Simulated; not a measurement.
System: LiH, charge 0, multiplicity 1. 
Geometry from a B3LYP-D3(BJ)/def2-TZVP optimisation:
```xyz
2

Li     0.0000     0.0000    -0.3977
H      0.0000     0.0000     1.1930
```
Charge 0, spin multiplicity 1.

Quantity: vertical electron affinity (to the doublet state of charge -1; a negative value means that the extra electron is unbound and the number depends on the basis; each state is the SCF solution reached for its spin), in eV. Correlated levels leave the core frozen; radicals and triplets are spin-unrestricted; no spin-orbit term is included. No relativistic terms. Only the aug- sets hold the full diffuse shells that anions need, so the other rows hang on the basis. 

| level | program | vertical electron affinity (eV) |
|---|---|---|
| HF/def2-TZVPPD | unnamed code | 0.05 |
| HF/def2-QZVPPD | unnamed code | 0.15 |
| B3LYP/def2-TZVPD | unnamed code | 0.23 |
| BHLYP/def2-TZVPD | unnamed code | 0.11 |
| wB97X/def2-TZVPD | unnamed code | 0.06 |
| SCS-MP2/def2-SVPD | unnamed code | 0.14 |
